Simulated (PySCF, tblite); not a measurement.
**H₁₃N₄O−, an ion with solvent molecules: NMR shifts, interaction energy, spin-spin couplings and core binding energies**

Wanted: the NMR shifts, interaction energy, spin-spin couplings and core binding energies for `[OH-]` with 4 × `N`.

Computed with tblite 0.8.0 and PySCF 2.14.0; each step states its level. No surroundings beyond the atoms listed, unless a continuum is named. Atoms count from 0, parts from 1.

## (1) Starting point

18 atoms, charge -1, multiplicity 1; geometry: rigid parts in contact. Parts: 1 = atoms 0–1, `[OH-]`, charge -1; 2 = atoms 2–5, `N`, charge 0; 3 = atoms 6–9, `N`, charge 0; 4 = atoms 10–13, `N`, charge 0; 5 = atoms 14–17, `N`, charge 0.

## (2) Docking the parts with GFN2-xTB

Job settings and geometry (Å):

```
{"job": {"kind": "dock", "xc": "GFN2-xTB", "basis": "xTB"}, "charge": -1, "multiplicity": 1, "parts": [{"atoms": "0-1", "charge": -1, "multiplicity": 1}, {"atoms": "2-5", "charge": 0, "multiplicity": 1}, {"atoms": "6-9", "charge": 0, "multiplicity": 1}, {"atoms": "10-13", "charge": 0, "multiplicity": 1}, {"atoms": "14-17", "charge": 0, "multiplicity": 1}]}
O     -0.120707    -0.543694    -0.636134
H     -0.925522    -0.024577    -0.553528
N     -0.791451    -2.891376     0.581943
H     -0.519299    -1.970883     0.113489
H     -0.123277    -3.016779     1.337982
H     -0.588989    -3.625801    -0.093427
N     -0.663295    -1.835931    -2.949569
H     -0.489925    -1.290918    -2.036801
H     -1.455976    -2.445145    -2.755489
H      0.152863    -2.440390    -3.029090
N      0.087693     0.850632    -4.096907
H      0.224845     0.690171    -3.100922
H     -0.799201     0.397080    -4.298102
H      0.785702     0.270005    -4.552795
N      1.367785     1.781043    -0.286677
H      0.583522     2.426732    -0.352503
H      1.828117     1.831384    -1.201200
H      0.915491     0.817392    -0.271857
```

Method: GFN2-xTB search for minima from random contacts, gas phase.

Run with:

```sh
OMP_NUM_THREADS=1 python cluster_run.py task.json out
```

The driver reads the jobs from task.json and runs them one after another.

What it wrote:

```text
step      E/eV     max force
  0    -611.54839    0.393
  1    -611.55316    0.180
  2    -611.55691    0.220
  3    -611.56066    0.303
  4    -611.56823    0.359
  5    -611.57350    0.263
  6    -611.57796    0.162
  7    -611.58271    0.279
  8    -611.58734    0.276
  9    -611.59062    0.154
 10    -611.59274    0.117
 11    -611.59425    0.104
 12    -611.59579    0.145
 13    -611.59715    0.105
 14    -611.59800    0.082
 15    -611.59863    0.088
 16    -611.59940    0.108
 17    -611.60058    0.146
 18    -611.60218    0.133
 19    -611.60391    0.132
 20    -611.60557    0.130
 21    -611.60743    0.144
 22    -611.60986    0.192
 23    -611.61239    0.158
 24    -611.61442    0.143
 25    -611.61626    0.130
 26    -611.61862    0.179
 27    -611.62214    0.243
 28    -611.62647    0.245
 29    -611.63051    0.174
 30    -611.63364    0.191
 31    -611.63673    0.187
 32    -611.64101    0.193
 33    -611.64514    0.175
 34    -611.64739    0.100
 35    -611.64843    0.070
 36    -611.64895    0.096
 37    -611.64957    0.086
 38    -611.65035    0.109
 39    -611.65374    0.183
 40    -611.65596    0.173
 41    -611.65882    0.129
 42    -611.66022    0.088
 43    -611.66107    0.093
 44    -611.66192    0.092
 45    -611.66313    0.089
 46    -611.66467    0.101
 47    -611.66681    0.128
 48    -611.67022    0.197
 49    -611.67602    0.321
 50    -611.68530    0.367
 51    -611.69946    0.421
 52    -611.70267    0.580
 53    -611.71447    0.335
 54    -611.68600    1.022
 55    -611.72177    0.213
 56    -611.72492    0.153
 57    -611.73060    0.150
 58    -611.73536    0.118
 59    -611.73795    0.100
 60    -611.73959    0.088
 61    -611.74140    0.137
 62    -611.74317    0.147
 63    -611.74497    0.130
 64    -611.74703    0.098
 65    -611.74975    0.114
 66    -611.75302    0.162
 67    -611.75597    0.165
 68    -611.75750    0.099
 69    -611.75823    0.062
 70    -611.75890    0.057
 71    -611.75967    0.082
 72    -611.76067    0.101
 73    -611.76225    0.128
 74    -611.76473    0.133
 75    -611.76792    0.149
 76    -611.77079    0.098
 77    -611.77212    0.101
 78    -611.77287    0.114
 79    -611.77348    0.087
 80    -611.77487    0.064
 81    -611.77556    0.067
 82    -611.77673    0.076
 83    -611.77798    0.087
 84    -611.78010    0.099
 85    -611.78286    0.109
 86    -611.78598    0.153
 87    -611.78802    0.165
 88    -611.79091    0.134
 89    -611.79276    0.092
 90    -611.79403    0.047
 91    -611.79451    0.070
 92    -611.79508    0.053
 93    -611.79548    0.042
 94    -611.79581    0.041
 95    -611.79604    0.041
 96    -611.79633    0.036
 97    -611.79676    0.037
 98    -611.79733    0.048
 99    -611.79797    0.054
100    -611.79861    0.068
101    -611.79917    0.065
102    -611.79984    0.059
103    -611.80039    0.035
104    -611.80064    0.026
105    -611.80076    0.027
106    -611.80085    0.024
107    -611.80095    0.025
108    -611.80108    0.028
109    -611.80127    0.031
110    -611.80155    0.040
111    -611.80193    0.065
112    -611.80240    0.088
113    -611.80288    0.059
114    -611.80328    0.044
115    -611.80355    0.045
116    -611.80382    0.073
117    -611.80427    0.089
118    -611.80494    0.099
119    -611.80593    0.085
120    -611.80703    0.094
121    -611.80782    0.113
122    -611.80859    0.086
123    -611.80923    0.053
124    -611.81008    0.113
125    -611.81064    0.105
126    -611.81130    0.101
127    -611.81182    0.046
128    -611.81204    0.086
129    -611.81236    0.033
130    -611.81258    0.032
131    -611.81285    0.034
132    -611.81301    0.026
133    -611.81316    0.027
134    -611.81329    0.022
135    -611.81338    0.019
136    -611.81347    0.034
137    -611.81356    0.027
138    -611.81364    0.018
139    -611.81369    0.014

distinct minima (kcal/mol above the one taken): 0.00 2.07 2.50 2.72 3.52
by PBE0-D3(BJ)/def2-SVP single points: 0.00 0.65 1.06 1.32 -
binding energy -60.926 kcal/mol
```

The steps of the relaxation:

| step | energy from step 0 (eV) | largest force (eV/Å) |
| --- | --- | --- |
| 0 | 0.0000 | 0.3928 |
| 5 | -0.0251 | 0.2630 |
| 10 | -0.0444 | 0.1171 |
| 15 | -0.0502 | 0.0876 |
| 20 | -0.0572 | 0.1296 |
| 25 | -0.0679 | 0.1296 |
| 30 | -0.0852 | 0.1911 |
| 35 | -0.1000 | 0.0704 |
| 40 | -0.1076 | 0.1729 |
| 45 | -0.1147 | 0.0885 |
| 50 | -0.1369 | 0.3663 |
| 55 | -0.1734 | 0.2132 |
| 60 | -0.1912 | 0.0870 |
| 65 | -0.2014 | 0.1136 |
| 70 | -0.2105 | 0.0569 |
| 75 | -0.2195 | 0.1483 |
| 80 | -0.2265 | 0.0638 |
| 85 | -0.2345 | 0.1089 |
| 90 | -0.2456 | 0.0477 |
| 95 | -0.2476 | 0.0405 |
| 100 | -0.2502 | 0.0681 |
| 105 | -0.2524 | 0.0272 |
| 110 | -0.2532 | 0.0405 |
| 115 | -0.2552 | 0.0453 |
| 120 | -0.2586 | 0.0938 |
| 125 | -0.2622 | 0.1056 |
| 130 | -0.2642 | 0.0321 |
| 135 | -0.2650 | 0.0199 |
| 139 | -0.2653 | 0.0140 |

Distances of close pairs at the start and the end, largest changes first:

```csv
bond,before (Å),after (Å),change (Å)
N10–H11,1.018,1.054,+0.036
N6–H7,1.077,1.053,-0.024
N2–H3,1.068,1.051,-0.017
N14–H17,1.065,1.054,-0.010
N14–H16,1.025,1.017,-0.009
O0–H1,0.961,0.959,-0.002
N6–H9,1.019,1.017,-0.002
N6–H8,1.018,1.017,-0.002
```

Contacts between the parts in the structure taken on (a selection, picked against the atoms' radii; other short pairs can be missing):

```
   atoms  distance (Å)  kind (by distance and angle)  angle (°)
H11···O0          1.68                 hydrogen bond        173
H17···O0          1.68                 hydrogen bond        174
 H7···O0          1.69                 hydrogen bond        173
 H3···O0          1.70                 hydrogen bond        173
```

Minima and a leading contact of each: 0.00 kcal/mol, H11···O0 1.68 Å (hydrogen bond); 2.07 kcal/mol, H5···O0 1.59 Å (hydrogen bond); 2.50 kcal/mol, H4···O0 1.60 Å (hydrogen bond); 2.72 kcal/mol, H3···O0 1.60 Å (hydrogen bond); 3.52 kcal/mol, H8···O0 1.55 Å (hydrogen bond).

## (3) Optimising the geometry at PBE0-D3(BJ)/def2-SVPD

Job settings and geometry (Å):

```
{"job": {"xc": "PBE0", "basis": "def2-SVPD", "d3": "d3bj", "grid": 2, "kind": "geom", "shake": 0.01}, "charge": -1, "multiplicity": 1, "parts": [{"atoms": "0-1", "charge": -1, "multiplicity": 1}, {"atoms": "2-5", "charge": 0, "multiplicity": 1}, {"atoms": "6-9", "charge": 0, "multiplicity": 1}, {"atoms": "10-13", "charge": 0, "multiplicity": 1}, {"atoms": "14-17", "charge": 0, "multiplicity": 1}]}
O     -0.532094    -0.387824    -1.430328
H     -1.405677     0.011250    -1.194922
N     -0.199233    -2.314984     0.447089
H     -0.350342    -1.604946    -0.300197
H      0.088810    -1.747862     1.241246
H      0.672286    -2.760807     0.141349
N     -1.199458    -2.406705    -3.138694
H     -0.959364    -1.565643    -2.544988
H     -1.692892    -3.029153    -2.483309
H     -0.311788    -2.842967    -3.313680
N      0.124499     1.086210    -3.634707
H     -0.111639     0.595212    -2.740688
H     -0.526562     0.691048    -4.337155
H      1.038932     0.732283    -3.869431
N      1.225083     1.066285     0.056899
H      0.948552     2.041959    -0.161513
H      2.110501     0.941384    -0.434410
H      0.529988     0.479843    -0.458236
```

What it wrote:

```text
step   0  E = -301.56294534  max force = 0.029999
step   1  E = -301.56947744  max force = 0.006589
step   2  E = -301.56994691  max force = 0.001418
step   3  E = -301.57009027  max force = 0.001534
step   4  E = -301.57017628  max force = 0.000898
step   5  E = -301.57034520  max force = 0.001286
step   6  E = -301.57083645  max force = 0.003624
step   7  E = -301.57114632  max force = 0.003323
step   8  E = -301.57151076  max force = 0.001377
step   9  E = -301.57161887  max force = 0.000868
step  10  E = -301.57173696  max force = 0.001084
step  11  E = -301.57178431  max force = 0.001129
step  12  E = -301.57184149  max force = 0.000554
step  13  E = -301.57199676  max force = 0.001273
step  14  E = -301.57204632  max force = 0.001240
step  15  E = -301.57208477  max force = 0.000343
step  16  E = -301.57209602  max force = 0.000453
step  17  E = -301.57210550  max force = 0.000289
optimisation converged
```

Run time: 3.9 min. Hardware: 1 thread of Intel Xeon 6975P-C, shared host; peak memory 0.94 GiB.

Relaxation path:

```csv
step,energy from step 0 (eV),largest force component (eV/Å)
0,0.0000,1.5426
1,-0.1777,0.3388
2,-0.1905,0.0729
3,-0.1944,0.0789
4,-0.1968,0.0462
5,-0.2014,0.0661
6,-0.2147,0.1864
7,-0.2232,0.1709
8,-0.2331,0.0708
9,-0.2360,0.0446
10,-0.2392,0.0557
11,-0.2405,0.0581
12,-0.2421,0.0285
13,-0.2463,0.0655
14,-0.2477,0.0638
15,-0.2487,0.0176
16,-0.2490,0.0233
17,-0.2493,0.0149
```

Close pairs (by a distance rule), those that changed most:

```
   bond  before (Å)  after (Å)  change (Å)
  O0–H1       0.989      0.960      -0.029
N14–H15       1.037      1.018      -0.020
N10–H12       1.036      1.018      -0.018
  N6–H9       1.004      1.018      +0.013
  N6–H8       1.030      1.018      -0.012
  N6–H7       1.057      1.046      -0.011
N10–H13       1.008      1.018      +0.009
  N2–H5       1.026      1.018      -0.008
```

The next job starts from the end point, and lists it.

```
                         at the end point                value
  point group (found at 0.08 Å tolerance)                   C1
rotational constants (GHz, main isotopes)  2.162, 1.969, 1.196
```

Contacts at the end point (a selection, picked against the atoms' radii; other short pairs can be missing):

```
   atoms  distance (Å)  kind (by distance and angle)  angle (°)
H17···O0          1.81                 hydrogen bond        172
 H7···O0          1.82                 hydrogen bond        171
H11···O0          1.83                 hydrogen bond        171
 H3···O0          1.85                 hydrogen bond        170
```

Against the parts relaxed at this level the binding energy is -58.55 kcal/mol, without counterpoise.

## (4) Shielding tensors: PBE0/aug-pcSseg-1

Job settings and geometry (Å):

```
{"job": {"kind": "nmr", "xc": "PBE0", "basis": "aug-pcSseg-1"}, "charge": -1, "multiplicity": 1, "parts": [{"atoms": "0-1", "charge": -1, "multiplicity": 1}, {"atoms": "2-5", "charge": 0, "multiplicity": 1}, {"atoms": "6-9", "charge": 0, "multiplicity": 1}, {"atoms": "10-13", "charge": 0, "multiplicity": 1}, {"atoms": "14-17", "charge": 0, "multiplicity": 1}]}
O     -1.083430    -0.148000    -1.288485
H     -1.933715     0.227729    -1.049359
N     -0.043728    -2.232739     0.410847
H     -0.529008    -1.520055    -0.175864
H      0.576425    -1.684689     1.004502
H      0.569243    -2.731744    -0.230516
N     -0.974364    -2.360636    -3.090622
H     -1.112083    -1.536792    -2.460958
H     -1.053887    -3.175898    -2.486436
H      0.004353    -2.323084    -3.367276
N      0.174272     0.950908    -3.616885
H     -0.337493     0.635927    -2.761372
H     -0.051943     0.256952    -4.326989
H      1.160469     0.814659    -3.406078
N      1.306385     0.855789    -0.094579
H      1.491177     1.750726    -0.542250
H      1.984456     0.209056    -0.492240
H      0.380547     0.541224    -0.467369
```

Level: GIAO PBE0/aug-pcSseg-1 NMR shielding, non-relativistic, gas phase.

What it wrote:

```text
coarse grid: 13400 points
cycle   1  E = -301.4558056569  dE = -3.893e-01  |g| = 1.120e+00  |ddm| = 4.935e+00
cycle   2  E = -296.5421472545  dE =  4.914e+00  |g| = 3.055e+00  |ddm| = 7.652e+01
cycle   3  E = -301.5036498547  dE = -4.962e+00  |g| = 9.862e-01  |ddm| = 7.654e+01
cycle   4  E = -301.6769868841  dE = -1.733e-01  |g| = 4.241e-01  |ddm| = 9.051e-01
cycle   5  E = -301.7235661559  dE = -4.658e-02  |g| = 1.657e-01  |ddm| = 9.367e-01
cycle   6  E = -301.7287947730  dE = -5.229e-03  |g| = 3.201e-02  |ddm| = 3.066e-01
cycle   7  E = -301.7289885889  dE = -1.938e-04  |g| = 4.959e-03  |ddm| = 6.308e-02
cycle   8  E = -301.7289930793  dE = -4.490e-06  |g| = 2.218e-03  |ddm| = 1.137e-02
final grid: 125016 points
cycle   9  E = -301.7519223088  dE = -6.278e-05  |g| = 1.423e-02  |ddm| = 2.201e-01
cycle  10  E = -301.7518440134  dE =  7.830e-05  |g| = 2.487e-02  |ddm| = 4.377e-02
cycle  11  E = -301.7519615812  dE = -1.176e-04  |g| = 2.225e-03  |ddm| = 2.702e-02
cycle  12  E = -301.7519625202  dE = -9.390e-07  |g| = 3.657e-04  |ddm| = 2.907e-03
cycle  13  E = -301.7519625490  dE = -2.881e-08  |g| = 9.427e-05  |ddm| = 7.899e-04
cycle  14  E = -301.7519625512  dE = -2.229e-09  |g| = 1.550e-05  |ddm| = 2.617e-04
cycle  15  E = -301.7519625512  dE = -4.718e-11  |g| = 8.362e-06  |ddm| = 3.322e-05
converged SCF energy = -301.7519625512

GIAO shielding tensors (ppm)
atom      isotropic    diamagn.    paramagn.     s11        s22        s33       span
  0 O      250.518     439.055    -188.536    235.109    255.952    260.494     25.385
  1 H       33.013      39.430      -6.417     27.983     28.257     42.798     14.815
  2 N      247.927     325.086     -77.160    220.350    255.110    268.320     47.970
  3 H       24.231      29.348      -5.117     12.895     15.420     44.378     31.483
  4 H       31.885      35.078      -3.192     25.636     29.299     40.720     15.084
  5 H       32.397      35.877      -3.480     27.122     29.921     40.148     13.026
  6 N      247.544     315.265     -67.720    218.910    254.600    269.122     50.212
  7 H       23.656      27.178      -3.522     11.973     14.474     44.520     32.547
  8 H       32.340      31.415       0.925     26.671     29.233     41.116     14.445
  9 H       32.334      34.067      -1.733     27.225     29.959     39.818     12.593
 10 N      248.351     315.510     -67.159    219.921    255.294    269.839     49.918
 11 H       23.740      25.655      -1.915     12.207     14.371     44.643     32.435
 12 H       32.188      30.824       1.365     26.239     29.498     40.829     14.590
 13 H       32.351      33.959      -1.609     26.907     29.894     40.251     13.344
 14 N      246.781     331.340     -84.559    217.936    253.660    268.747     50.811
 15 H       32.402      35.888      -3.486     27.018     28.690     41.498     14.480
 16 H       32.325      36.453      -4.128     27.492     29.951     39.533     12.042
 17 H       23.564      30.451      -6.887     11.915     14.357     44.419     32.503

== part 1 alone, relaxed ==
coarse grid: 1712 points
cycle   1  E = -75.4763777557  dE =  2.755e-02  |g| = 1.002e+00  |ddm| = 1.075e+00
cycle   2  E = -72.5256873124  dE =  2.951e+00  |g| = 2.858e+00  |ddm| = 1.778e+01
cycle   3  E = -75.6669852155  dE = -3.141e+00  |g| = 3.242e-01  |ddm| = 1.778e+01
cycle   4  E = -75.6968720880  dE = -2.989e-02  |g| = 4.427e-02  |ddm| = 2.932e-01
cycle   5  E = -75.6972719778  dE = -3.999e-04  |g| = 1.447e-02  |ddm| = 4.092e-02
cycle   6  E = -75.6973078635  dE = -3.589e-05  |g| = 6.192e-03  |ddm| = 7.311e-03
cycle   7  E = -75.6973145789  dE = -6.715e-06  |g| = 2.324e-03  |ddm| = 2.385e-03
final grid: 16584 points
cycle   8  E = -75.7129773351  dE =  1.502e-05  |g| = 1.176e-02  |ddm| = 9.277e-03
cycle   9  E = -75.7128741036  dE =  1.032e-04  |g| = 2.598e-02  |ddm| = 1.933e-02
cycle  10  E = -75.7130031052  dE = -1.290e-04  |g| = 2.701e-04  |ddm| = 1.349e-02
cycle  11  E = -75.7130031209  dE = -1.569e-08  |g| = 3.170e-05  |ddm| = 2.073e-04
cycle  12  E = -75.7130031212  dE = -2.473e-10  |g| = 4.696e-06  |ddm| = 2.507e-05
converged SCF energy = -75.7130031212

GIAO shielding tensors (ppm)
atom      isotropic    diamagn.    paramagn.     s11        s22        s33       span
  0 O      370.685     397.252     -26.567    350.496    350.498    411.061     60.565
  1 H       36.549      35.558       0.990     30.318     30.318     49.011     18.693

== part 2 alone, relaxed ==
coarse grid: 2928 points
cycle   1  E = -56.4565899478  dE = -9.355e-02  |g| = 3.600e-01  |ddm| = 1.640e+00
cycle   2  E = -56.4313549035  dE =  2.524e-02  |g| = 5.010e-01  |ddm| = 5.731e-01
cycle   3  E = -56.4858189934  dE = -5.446e-02  |g| = 1.627e-02  |ddm| = 3.155e-01
cycle   4  E = -56.4858721226  dE = -5.313e-05  |g| = 2.795e-03  |ddm| = 1.088e-02
cycle   5  E = -56.4858735814  dE = -1.459e-06  |g| = 3.124e-04  |ddm| = 1.794e-03
final grid: 27112 points
cycle   6  E = -56.4878711498  dE = -3.820e-06  |g| = 5.621e-03  |ddm| = 1.074e-02
cycle   7  E = -56.4878652437  dE =  5.906e-06  |g| = 7.820e-03  |ddm| = 7.981e-03
cycle   8  E = -56.4878777408  dE = -1.250e-05  |g| = 7.892e-05  |ddm| = 4.590e-03
cycle   9  E = -56.4878777423  dE = -1.476e-09  |g| = 2.422e-05  |ddm| = 8.065e-05
cycle  10  E = -56.4878777424  dE = -1.442e-10  |g| = 1.598e-06  |ddm| = 2.050e-05
converged SCF energy = -56.4878777424

GIAO shielding tensors (ppm)
atom      isotropic    diamagn.    paramagn.     s11        s22        s33       span
  0 N      258.480     321.802     -63.322    227.960    273.740    273.742     45.782
  1 H       31.346      31.229       0.117     25.787     26.731     41.519     15.732
  2 H       31.346      31.226       0.120     25.787     26.731     41.519     15.732
  3 H       31.346      31.224       0.122     25.787     26.731     41.519     15.732
```

It took 28 s on 1 thread of Intel Xeon 6975P-C, shared host; peak memory 0.92 GiB.

No reference compound was run at this level, so shieldings alone are listed.

| atoms | environment | σ (ppm) |
| --- | --- | --- |
| H17 | hydrogen on a nitrogen | 23.56 |
| H7 | hydrogen on a nitrogen | 23.66 |
| H11 | hydrogen on a nitrogen | 23.74 |
| H3 | hydrogen on a nitrogen | 24.23 |
| H4 | hydrogen on a nitrogen | 31.89 |
| H12 | hydrogen on a nitrogen | 32.19 |
| H16 | hydrogen on a nitrogen | 32.33 |
| H9 | hydrogen on a nitrogen | 32.33 |
| H8 | hydrogen on a nitrogen | 32.34 |
| H13 | hydrogen on a nitrogen | 32.35 |
| H5 | hydrogen on a nitrogen | 32.40 |
| H15 | hydrogen on a nitrogen | 32.40 |
| H1 | hydrogen on an oxygen | 33.01 |
| O0 | oxygen bonded to H | 250.5 |
| N14 | nitrogen bonded to 3 H | 246.8 |
| N6 | nitrogen bonded to 3 H | 247.5 |
| N2 | nitrogen bonded to 3 H | 247.9 |
| N10 | nitrogen bonded to 3 H | 248.4 |

Charges from the same density, by scheme (e):

```csv
atoms,IAO,Hirshfeld,ESP fit
O0,-0.93,-0.40,-1.27
N2,-0.82,-0.37,-1.25
N6,-0.82,-0.36,-1.23
N10,-0.82,-0.37,-1.25
N14,-0.82,-0.36,-1.24
```

Mulliken charges and Mayer bond orders break down with diffuse functions, so they are left out here.

With diffuse functions Mulliken charges and Mayer bond orders lose their meaning; the other schemes are steadier.

Against the parts alone, each relaxed by itself:

| atom | σ alone (ppm) | σ in the cluster | shift on binding (ppm) |
| --- | --- | --- | --- |
| O0 | 370.68 | 250.52 | +120.17 |
| N14 | 258.48 | 246.78 | +11.70 |
| N6 | 258.48 | 247.54 | +10.94 |
| N2 | 258.48 | 247.93 | +10.55 |
| N10 | 258.48 | 248.35 | +10.13 |
| H17 | 31.35 | 23.56 | +7.78 |
| H7 | 31.35 | 23.66 | +7.69 |
| H11 | 31.35 | 23.74 | +7.61 |
| H3 | 31.35 | 24.23 | +7.11 |

(Part 1 of 4 ends here.)
